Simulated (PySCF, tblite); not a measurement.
## Complex of aluminium trifluoride and methylamine

A gas-phase complex of aluminium trifluoride and methylamine; neutral, singlet. The structure comes from a short search (6 tight-binding starts) and was relaxed by PBE0-D3(BJ)/def2-SVPD; another way of binding may lie lower. No frequency run checks that it is a minimum.

```tsv
part	name	SMILES	atoms	charge	multiplicity
1	aluminium trifluoride	[F][Al]([F])[F]	1–4	0	1
2	methylamine	CN	5–11	0	1
```

```xyz
11

F     0.563    0.533   -0.761
Al   -0.015    1.307    0.617
F     0.168    0.484    2.073
F    -1.415    2.221    0.438
C     0.956    4.101    0.589
N     1.380    2.712    0.848
H     0.120    4.348    1.251
H     0.599    4.178   -0.444
H     1.781    4.807    0.748
H     2.152    2.456    0.232
H     1.734    2.616    1.800
```
(Å; atoms numbered from 1)

Contacts between parts, classed by geometry: Al2···N6 1.993 Å (bond).

The parts are joined by the bond Al2–N6, so these are energies of forming such bonds; deforming the relaxed parts to their shape in the adduct costs 7.6 kcal/mol, which the interaction energies leave out.

Interaction energies are complex less parts, with the parts frozen as they stand in it; counterpoise-corrected, in kcal/mol (PySCF).

Question: How strongly do the parts interact, level by level?

Answer: 
| level | interaction | superposition error removed |
| --- | --- | --- |
| wB97M-D3(BJ)/def2-SVPD | -52.78 | -2.21 |
| PBE0-D3(BJ)/def2-SVPD | -53.97 | -2.25 |

Question: What holds them together? Decompose the wB97M-D3(BJ)/def2-SVPD energy: frozen parts, their antisymmetrised product, then relaxation.

Answer: electrostatic -78.7, Pauli repulsion +62.7, orbital relaxation -36.4, dispersion correction -2.6 kcal/mol, which sum to the value before the counterpoise correction; the Pauli term holds the exchange-correlation of the frozen density too. Of the attraction, 67 % is electrostatic, 31 % is orbital relaxation, 2 % is dispersion correction.

The parts were also relaxed and run alone, at the levels used for the complex: shieldings by PBE0/pcSseg-2; core levels by delta-SCF with SCAN, pcX-2 on the ionised atom and pcseg-1 elsewhere, spin-free X2C (2p3/2 is the spin-free 2p value less a third of a first-order spin-orbit splitting).

Question: What does binding change?

Answer: 
```tsv
property	alone	in the complex	change
shielding of Al2 (ppm)	506.9	512.6	+5.7
shielding of N6 (ppm)	244.5	230.2	-14.3
F1 1s core level (eV)	693.01	691.30	-1.70
Al2 2p3/2 core level (eV)	83.70	81.19	-2.50
N6 1s core level (eV)	405.10	408.11	+3.01
```

The 4 runs behind this took 97 s in all, one thread each of AMD EPYC 9R45 96-Core on a shared host, launched as `OMP_NUM_THREADS=1 python cluster_run.py task.json out`.
